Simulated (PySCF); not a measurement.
Work out the structure from these simulated measurements.

Elements present: C, H, N and S. Monoisotopic mass: 99.0143 u.

| Item | Value |
| --- | --- |
| Valence photoelectron | vertical ionisation energy: 9.08 eV [ΔSCF CAM-B3LYP/def2-SVPD] |
| Triplet | lowest triplet excitation (Tamm–Dancoff): 3.73 eV [TDA CAM-B3LYP/def2-SVPD] |
| UV, strongest line | among the 10 lowest singlet transitions: S2 at 5.59 eV (222 nm, f = 0.110) [TDDFT CAM-B3LYP/def2-SVPD] |
| Dipole | 1.29 D [CAM-B3LYP/def2-SVPD] |
| UV, first state | lowest singlet excitation: 5.56 eV (223 nm, f = 0.002) [TDDFT CAM-B3LYP/def2-SVPD] |
| 1H NMR | chemical shifts (computed TMS as zero) by class: 7.67 (1 H), 7.20 (1 H), 2.79 (3 H) ppm [GIAO PBE/pcSseg-2] |
| NMR, other nuclei | isotropic shieldings of nuclei other than C and H, by class: -96 (1 N), 205 (1 S) ppm [GIAO PBE/pcSseg-2] |
| Rotational structure | rotational constants A, B, C: 5.333, 3.276, 2.056 GHz [PBE0-D3(BJ)/def2-SVP] |
| Polarisability | 70.0 au [CAM-B3LYP/def2-SVPD] |
| 13C NMR | chemical shifts (computed TMS as zero) by class: 173.0 (1 C), 148.5 (1 C), 128.3 (1 C), 21.6 (1 C) ppm [GIAO PBE/pcSseg-2] |

Gas-phase values; electronic properties from PySCF, density fitting. Levels stand in brackets. Isolated species at its PBE0-D3(BJ)/def2-SVP geometry, gas phase. NMR values are class means; diastereotopic atoms form classes of their own.

Q: Which formula fits the mass and the elements?

A: C4H5NS (calculated 99.0143). No other formula that holds each of these elements comes within 0.0003 u with a fitting electron parity and a possible valence count.

Q: Give a SMILES that accounts for the data.

A: Numbering: `[CH3:1][c:2]1[n:3][cH:4][cH:5][s:6]1`. Its formula, C4H5NS, gives 3 degrees of unsaturation: 1 ring and 2 π bonds in the structure found (Kekulé form). 4 carbons fall into 4 classes; from least to most shielded: substituted aromatic carbon [C2] (173.0 ppm), aromatic CH next to a ring nitrogen [C4] (148.5 ppm), aromatic CH next to a ring sulfur [C5] (128.3 ppm), benzylic-type carbon [C1] (21.6 ppm). Hydrogen classes from least to most shielded: 1 H on an aromatic CH next to a ring nitrogen, C4 (7.67 ppm), 1 H on an aromatic CH next to a ring sulfur, C5 (7.20 ppm), 3 H on a benzylic-type carbon, C1 (2.79 ppm). The other shieldings belong to: -96 ppm, pyridine-type nitrogen [N3]; 205 ppm, thiophene-type sulfur [S6]. The first electron is taken from the HOMO, whose largest Löwdin shares are 0.26 on the aromatic CH next to a ring sulfur, 0.24 on the aromatic CH next to a ring nitrogen, 0.17 on the substituted aromatic carbon and 0.14 on the thiophene-type sulfur. By its constants the optimised geometry is an asymmetric top. Structure: 2-methylthiazole (`Cc1nccs1`). Computed isomers that give other values at the same levels: `Cc1ccns1` (13C chemical shifts (computed TMS as zero) by class: 174.5 (1 C), 161.8 (1 C), 129.8 (1 C), 15.0 (1 C) ppm); `Cc1cscn1` (rotational constant A: 7.338 GHz; this holds for the one conformer computed); `CC(=S)CC#N` (rotational constant A: 6.817 GHz; this holds for the one conformer computed). The assignments are read from this structure; whether some other isomer fits the data as well wasn't checked.

Wall time of the runs with 11 atoms in the input: PBE0-D3(BJ)/def2-SVP geometry optimisation (3 runs), 36 to 45 s each; TDDFT CAM-B3LYP/def2-SVPD, 65 s; PBE/pcSseg-2 NMR shielding (2 runs), 63 to 73 s each. They ran on one thread of Intel Xeon Platinum 8375C (where recorded). This isn't a like-for-like benchmark. Some hosts were shared with other jobs.
